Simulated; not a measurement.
Species: sum formula H₂BO₃, charge 0, multiplicity 2. It need not be the lowest isomer of its formula. SMILES: OB([O])O
Structure (B3LYP-D3(BJ)/def2-TZVP minimum search):
```xyz
6

O     -1.2087    -0.7639    -0.0299
B     -0.0439    -0.0278    -0.0011
O     -0.1959     1.3238     0.1329
O      1.1160    -0.7423    -0.1102
H      0.5997     1.8507     0.0223
H      1.9287    -0.2527     0.0402
```
Charge 0, spin multiplicity 2.


Wanted: enthalpy of formation at 298 K (from the atomisation energy, B3LYP-D3(BJ)/def2-TZVP harmonic zero-point and thermal terms from the program, and the atoms' enthalpies of formation in the G2/97 table, which holds older values for B and Si; no spin-orbit terms, and no core term in the frozen-core levels), in kJ/mol. Correlated levels leave the core frozen unless marked. Open shells are spin-unrestricted. Spin-orbit coupling is left out. Non-relativistic unless marked X2C. The coupled-cluster limit lacks core correlation, which all-electron functionals hold. Basis-set limits of correlation are two-point, X^-3; Hartree-Fock from the larger set. The bracket is a focal-point correction in the basis named.

| level | program | enthalpy of formation at 298 K (kJ/mol) |
|---|---|---|
| HF/STO-3G | unnamed code | 41.3 |
| HF/cc-pVQZ | unnamed code | 19.8 |
| B3LYP/def2-TZVPD | unnamed code | -679.7 |
| PBE0-D3(BJ)/def2-TZVP | unnamed code + dftd3 | -687.3 |
| BHLYP-D4/def2-TZVPD | unnamed code + dftd4 | -580.6 |
| HSE06-D4/def2-TZVPD | unnamed code + dftd4 | -691.9 |
| RI-MP2/cc-pVTZ | unnamed code | -715.6 |
| CCSD(T)/cc-pVDZ | unnamed code | -469.9 |
| X2C-CCSD(T)/cc-pVTZ-DK | unnamed code | -620.8 |
| RI-MP2/CBS(cc-pVTZ,cc-pVQZ)+[CCSD(T)-MP2]/cc-pVTZ | unnamed code | -699.2 |
